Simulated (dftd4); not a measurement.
CHO (SMILES [CH-]=O), charge -1, singlet, at the geometry of the source list; D4 for tpssh in dftd4 4.2.0.

Input for dftd4:
```
$ dftd4 mol.xyz --func tpssh --charge -1 --json dftd4.json --noedisp

# file mol.xyz
3

O      0.00000000     0.31146300     1.00926000
C      0.00000000     0.31146300    -0.21085500
H      0.00000000    -0.62292700    -0.79840500
```

The log (banner, timings and long lists left out):

```
                    ____  _____ _____     ____  _  _
      -------------|  _ \|  ___|_   _|---|  _ \| || |------------
     |             | | | | |_    | | ___ | | | | || |_           |
     |             | |_| |  _|   | ||___|| |_| |__   _|          |
     |             |____/|_|     |_|     |____/   |_|            |
     |             ===================================           |
     |            E. Caldeweyher, S. Ehlert & S. Grimme          |
     |          Mulliken Center for Theoretical Chemistry        |
     |                    University of Bonn                     |
      -----------------------------------------------------------

Rational (Becke-Johnson) damping: tpssh-D4-ATM
---------------------
  s6         1.0000
  s8         1.8590
  s9         1.0000
  a1         0.4429
  a2         4.6023
 alp        16.0000
--------------------

Dispersion energy:      -1.1971628505454E-03 Eh

[Info] JSON dump of results written to 'dftd4.json'
```
